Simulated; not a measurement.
**C2H5NO2: geometry optimisation, by script**

What geometry does C2H5NO2 take? A script is to give a geometry optimisation; the system is C2H5NO2. SMILES: NC(=O)CO.

All numbers are computed with the Python package of the program. Level of theory: PBE/6-31G*.

## (1) Starting point

Bond lengths: N1–C2 1.364 Å, C2–O3 1.228 Å, C2–C4 1.527 Å, C4–O5 1.419 Å, N1–H6 1.013 Å, N1–H7 1.011 Å, C4–H8 1.094 Å, C4–H9 1.094 Å, O5–H10 0.979 Å. Angles: N1–C2–O3 121.4°, N1–C2–C4 115.9°, O3–C2–C4 122.6°, C2–N1–H6 116.5°, C2–N1–H7 121.9°, H6–N1–H7 117.6°, C2–C4–O5 111.8°, C2–C4–H8 108.6°, C2–C4–H9 109.9°, O5–C4–H8 108.7°, O5–C4–H9 108.4°, H8–C4–H9 109.3°, C4–O5–H10 105.8°.

No structure file is read: the coordinates are typed or built in the script.

## (2) The code

Input file opt_c2h5no2.py:

```python
import itertools

import dft as az
from ase.data import atomic_numbers, covalent_radii
import numpy as np


def main() -> None:
    molecule = (
        az.Crystal.molecule()
        .atom("N", (1.5966, 0.1616, -0.0962))
        .atom("C", (0.3506, 0.1462, 0.4576))
        .atom("O", (0.1815, 0.3363, 1.6589))
        .atom("C", (-0.807, -0.0925, -0.5087))
        .atom("O", (-1.997, -0.4569, 0.1728))
        .atom("H", (2.3757, 0.2344, 0.5466))
        .atom("H", (1.7792, -0.2239, -1.0128))
        .atom("H", (-0.9921, 0.8296, -1.0674))
        .atom("H", (-0.5506, -0.894, -1.2071))
        .atom("H", (-1.937, -0.0407, 1.0564))
    )

    calculation = molecule.calculation()
    calculation = calculation.basis(gaussian="6-31G*").functional("pbe")
    symbols = [site.symbol for site in molecule.cartesian_sites]
    start = np.array([site.position_ang for site in molecule.cartesian_sites], dtype=float)
    def progress(event):
        if event["event"] == "relax_step":
            row = event["data"]
            print(f"step {row['step']:3d}  E = {row['lagrangian_ev']:.6f} eV  largest force component {row['allowed_force_max_ev_ang']:.4f} eV/A")


    r = calculation.relax(force_tolerance=0.005, max_steps=100).session().plan().execute(on_event=progress).report
    end = np.array(r["positions_ang"])

    for key in ("converged", "free_energy_ev", "reference_energy_ev", "n_frozen", "n_occupied", "n_virtual"):
        print(f"{key:22s} {r[key]}")

    radius = [covalent_radii[atomic_numbers[s]] for s in symbols]
    span = lambda where, i, j: np.linalg.norm(where[i] - where[j])
    bonded = [(i, j) for i, j in itertools.combinations(range(len(symbols)), 2) if min(span(start, i, j), span(end, i, j)) < 1.2 * (radius[i] + radius[j])]
    print("pair        before    after (A)")
    for i, j in bonded:
        print(f"{symbols[i]}{i}-{symbols[j]}{j}".ljust(10), f"{span(start, i, j):8.4f} {span(end, i, j):8.4f}")
    with open("c2h5no2_opt.xyz", "w") as handle:
        handle.write(f"{len(symbols)}\nrelaxed C2H5NO2\n")
        handle.writelines(f"{s:2s} {x:11.6f} {y:11.6f} {z:11.6f}\n" for s, (x, y, z) in zip(symbols, end))


if __name__ == "__main__":
    main()
```

## (3) What the engine is handed

The engine receives this input:

```yaml
crystal:
  periodic: [false, false, false]
  atoms:
    - { symbol: "N", position_ang: [1.5966, 0.1616, -0.0962] }
    - { symbol: C, position_ang: [0.3506, 0.1462, 0.4576] }
    - { symbol: O, position_ang: [0.1815, 0.3363, 1.6589] }
    - { symbol: C, position_ang: [-0.807, -0.0925, -0.5087] }
    - { symbol: O, position_ang: [-1.997, -0.4569, 0.1728] }
    - { symbol: H, position_ang: [2.3757, 0.2344, 0.5466] }
    - { symbol: H, position_ang: [1.7792, -0.2239, -1.0128] }
    - { symbol: H, position_ang: [-0.9921, 0.8296, -1.0674] }
    - { symbol: H, position_ang: [-0.5506, -0.894, -1.2071] }
    - { symbol: H, position_ang: [-1.937, -0.0407, 1.0564] }
basis:
  gaussian:
    orbitals: "6-31G*"
hamiltonian:
  xc: pbe
relax:
  f_tol: 0.005
  max_steps: 100
```

## (4) The run

On the command line:

```console
$ python opt_c2h5no2.py
```

Standard output:

```text
step   1  E = -7730.657251 eV  largest force component 0.7355 eV/A
step   2  E = -7730.708000 eV  largest force component 0.4678 eV/A
step   3  E = -7730.726899 eV  largest force component 0.2940 eV/A
step   4  E = -7730.731950 eV  largest force component 0.1840 eV/A
step   5  E = -7730.733535 eV  largest force component 0.4547 eV/A
step   6  E = -7730.732949 eV  largest force component 0.3488 eV/A
step   7  E = -7730.740053 eV  largest force component 0.0872 eV/A
step   8  E = -7730.740165 eV  largest force component 0.0830 eV/A
step   9  E = -7730.741838 eV  largest force component 0.0856 eV/A
step  10  E = -7730.742271 eV  largest force component 0.1107 eV/A
step  11  E = -7730.742645 eV  largest force component 0.0548 eV/A
step  12  E = -7730.742833 eV  largest force component 0.0091 eV/A
step  13  E = -7730.742866 eV  largest force component 0.0281 eV/A
step  14  E = -7730.742909 eV  largest force component 0.0131 eV/A
step  15  E = -7730.742916 eV  largest force component 0.0054 eV/A
step  16  E = -7730.742934 eV  largest force component 0.0023 eV/A
step  17  E = -7730.742939 eV  largest force component 0.0138 eV/A
step  18  E = -7730.742942 eV  largest force component 0.0057 eV/A
step  19  E = -7730.742943 eV  largest force component 0.0032 eV/A
converged              True
free_energy_ev         -7730.742962947825
reference_energy_ev    -7730.742962947825
n_frozen               0
n_occupied             [20, 20]
n_virtual              [65, 65]
pair        before    after (A)
N0-C1        1.3636   1.3613
N0-H5        1.0127   1.0175
N0-H6        1.0110   1.0165
C1-O2        1.2279   1.2377
C1-C3        1.5267   1.5389
C3-O4        1.4189   1.4023
C3-H7        1.0939   1.1129
C3-H8        1.0936   1.1128
O4-H9        0.9786   0.9927
```

Wall time 20 s (1 thread of AMD EPYC 9R45 (Zen 5), shared host); peak memory 0.24 GiB.

File c2h5no2_opt.xyz afterwards:

```xyz
10
relaxed C2H5NO2
N     1.581794    0.140691   -0.060774
C     0.327062    0.070946    0.462625
O     0.087894    0.155439    1.674079
C    -0.835936   -0.121664   -0.526599
O    -2.044771   -0.173168    0.182376
H     2.371792    0.264823    0.568306
H     1.759803    0.064837   -1.058705
H    -0.828674    0.716310   -1.258894
H    -0.664855   -1.055291   -1.107503
H    -1.754209   -0.062823    1.125191
```

## (5) Size and end state of the run

From the engine's report, whether the script printed it or not:

```
             item        value
SCF cycles in all          171
         orbitals           85
total energy (eV)  -7730.74296
```

## (6) The relaxation, step by step

Step by step:

| step | energy from step 1 (eV) | largest force component (eV/Å) |
| --- | --- | --- |
| 1 | 0.0000 | 0.7355 |
| 2 | -0.0507 | 0.4678 |
| 3 | -0.0696 | 0.2940 |
| 4 | -0.0747 | 0.1840 |
| 5 | -0.0763 | 0.4547 |
| 6 | -0.0757 | 0.3488 |
| 7 | -0.0828 | 0.0872 |
| 8 | -0.0829 | 0.0830 |
| 9 | -0.0846 | 0.0856 |
| 10 | -0.0850 | 0.1107 |
| 11 | -0.0854 | 0.0548 |
| 12 | -0.0856 | 0.0091 |
| 13 | -0.0856 | 0.0281 |
| 14 | -0.0857 | 0.0131 |
| 15 | -0.0857 | 0.0054 |
| 16 | -0.0857 | 0.0023 |
| 17 | -0.0857 | 0.0138 |
| 18 | -0.0857 | 0.0057 |
| 19 | -0.0857 | 0.0032 |

Step 1 is the start. Step 6 was tried and not accepted.

Before: Bond lengths: N1–C2 1.364 Å, C2–O3 1.228 Å, C2–C4 1.527 Å, C4–O5 1.419 Å, N1–H6 1.013 Å, N1–H7 1.011 Å, C4–H8 1.094 Å, C4–H9 1.094 Å, O5–H10 0.979 Å. Angles: N1–C2–O3 121.4°, N1–C2–C4 115.9°, O3–C2–C4 122.6°, C2–N1–H6 116.5°, C2–N1–H7 121.9°, H6–N1–H7 117.6°, C2–C4–O5 111.8°, C2–C4–H8 108.6°, C2–C4–H9 109.9°, O5–C4–H8 108.7°, O5–C4–H9 108.4°, H8–C4–H9 109.3°, C4–O5–H10 105.8°.

After: Bond lengths: N1–C2 1.361 Å, C2–O3 1.238 Å, C2–C4 1.539 Å, C4–O5 1.402 Å, N1–H6 1.017 Å, N1–H7 1.017 Å, C4–H8 1.113 Å, C4–H9 1.113 Å, O5–H10 0.993 Å. Angles: N1–C2–O3 123.4°, N1–C2–C4 117.1°, O3–C2–C4 119.5°, C2–N1–H6 119.0°, C2–N1–H7 122.3°, H6–N1–H7 118.7°, C2–C4–O5 109.3°, C2–C4–H8 108.9°, C2–C4–H9 108.9°, O5–C4–H8 111.5°, O5–C4–H9 111.4°, H8–C4–H9 106.7°, C4–O5–H10 102.9°.

## (7) What came out

| quantity | value |
| --- | --- |
| total energy | -7730.7430 eV |
| dipole moment | 4.42 D |
| moves of the relaxation | 17 |
| energy gained | 0.086 eV |
| last largest force component | 0.0032 eV/Å |

The relaxation took 17 moves; the largest shift is 0.293 Å, of atom 7 (H). The end point is the stationary point reached from this start; no frequency run checks that it is a minimum, and the basis set is modest.
